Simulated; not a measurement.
Input file:

```yaml
crystal:
  periodic: [false, false, false]
  atoms:
    - {symbol: C, position_ang: [0.000000, -1.189587, -0.766512]}
    - {symbol: Ge, position_ang: [0.000000, 0.073797, 0.755332]}
    - {symbol: Si, position_ang: [0.000000, 0.317856, -1.625785]}
basis:
  gaussian: {orbitals: "6-31G*"}
total_charge: 1
magnetization: {spin_polarized: false, initial_magnetization: 3}
correlation: {method: mp2, electrons: outside_noble_gas}
output: {forces: true}
```

```sh
$ dft run in.yaml --threads 1 --pin off --events-out ev --progress --plain --max-ram 2393MiB
```

Output:

```
619 factors; integrals over basis functions are off by at most 8.3e-4 eV
mean field evaluation 1: about -65340.7729 eV, gradient 3.2e1 eV
mean field evaluation 2: about -65340.8997 eV, gradient 3.2e1 eV
mean field evaluation 4: about -65345.2427 eV, gradient 3.5e0 eV
mean field evaluation 8: about -65345.4355 eV, gradient 1.1e0 eV
mean field evaluation 16: about -65345.4749 eV, gradient 2.1e-6 eV
mean field evaluation 32: about -65345.3710 eV, gradient 1.7e0 eV
mean field evaluation 64: about -65345.1862 eV, gradient 3.0e0 eV
mean field evaluation 96: about -65345.4748 eV, gradient 5.3e-2 eV
mean field -65345.47490354 eV, -2401.4019099513 hartree, gradient 3.2e-6 eV, S^2 3.750000; 10 other end points of the search recorded, 0 dependent functions left out
mean field evaluation 128: about -65345.8760 eV, gradient 5.6e-1 eV
mean field evaluation 160: about -65345.9305 eV, gradient 1.7e-1 eV
mean field evaluation 192: about -65345.7213 eV, gradient 1.2e0 eV
20 core orbitals not correlated: weight in the atoms' cores, before any rotation towards them, 0.999 or more for the frozen orbitals, at most 0.001 for the correlated occupied ones
reference -65345.47490354 eV, -2401.4019099513 hartree; 7, 4 occupied and 42, 45 virtual orbitals, 619 factors
second order -6.51456251 eV of doubles, -0.19277156 eV of singles
the calculation of the forces begins
Total energy: -65352.18223761 eV, -2401.6483999321 hartree
Atom 0 at     0.000000    -1.189587    -0.766512 Å, force    -0.000000    -1.558081     1.882757 eV/Å
Atom 1 at     0.000000     0.073797     0.755332 Å, force     0.000000    -0.482645    -1.434490 eV/Å
Atom 2 at     0.000000     0.317856    -1.625785 Å, force     0.000000     2.040726    -0.448267 eV/Å
Dipole moment:    -0.000000     0.321521    -0.295491 e Å
```

Forces (eV/Å):
```
C    0.000 -1.558  1.883
Ge   0.000 -0.483 -1.434
Si   0.000  2.041 -0.448
```

Ran on 1 thread of Arm Neoverse V1, shared host: 10 s wall, 0.16 GiB peak host memory.
